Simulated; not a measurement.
`CC1(C)C=C1` → `CC1C=C1` + `[CH2]` (triplet) at 400 K and 1 bar (formal loss of a carbene).

Computed with an electronic-structure code on PBE0-D4/def2-TZVP structures; ΔE is electronic, products minus reactants. CBS: MP2 limit from def2 TZ/QZ plus the TZ coupled-cluster correction, frozen cores. This one scheme is used for every species. Triplets are unrestricted, without spin–orbit coupling.

| species | CCSD(T)/CBS energy (Eh) | H − E (kJ/mol) | S (J/(mol·K)) |
| --- | --- | --- | --- |
| `CC1(C)C=C1` | -194.98772 | 323.4 | 337.2 |
| `CC1C=C1` | -155.72298 | 244.5 | 305.6 |
| `[CH2]` (triplet) | -39.09499 | 59.0 | 205.7 |

H − E and S are ideal-gas, rigid-rotor, harmonic terms from PBE0-D4/def2-TZVP, with the whole ground term of open shells counted as degenerate. 1 Eh = 2625.50 kJ/mol, R = 8.31446 J/(mol·K).

Q: By hand: ΔE, ΔH, ΔS and ΔG.

A: ΔE = (-155.72298) + (-39.09499) − (-194.98772) = 0.16975 Eh = 445.7 kJ/mol. Δ(H − E) = 244.5 + 59.0 − 323.4 = -19.9, so ΔH = 425.8 kJ/mol. ΔS = 305.6 + 205.7 − 337.2 = 174.1 J/(mol·K). ΔG = 425.8 − 400 × (174.1)/1000 = 356.2 kJ/mol.

Q: By hand: the equilibrium constant, and the temperature at which ΔG would vanish if ΔH and ΔS stayed fixed.

A: log₁₀ K = −ΔG/(RT ln 10) = -46.5. ΔG = 0 at ΔH/ΔS = 2446 K.

The number of gas molecules changes by +1, which sets the sign of ΔS. A doubt of 5 kJ/mol in ΔE shifts log₁₀ K by 0.7 here. A triplet takes part, so the spin changes. These are equilibria of isolated gas molecules and say nothing of rates. Largest T1 diagnostic: 0.011 (customary marks: 0.02 for closed shells, 0.045 for open ones).

Wall times of runs on species here (3 to 13 atoms): PBE0-D4/def2-TZVP relaxation (3 runs), 2.4 to 15 s each; PBE0-D4/def2-TZVP vibrational analysis (3 runs), 1.9 s to 1.7 min each. They ran on 2 to 4 threads of various AMD EPYC, Arm Neoverse and Intel Xeon processors. The hosts were shared, and the program was a development build.
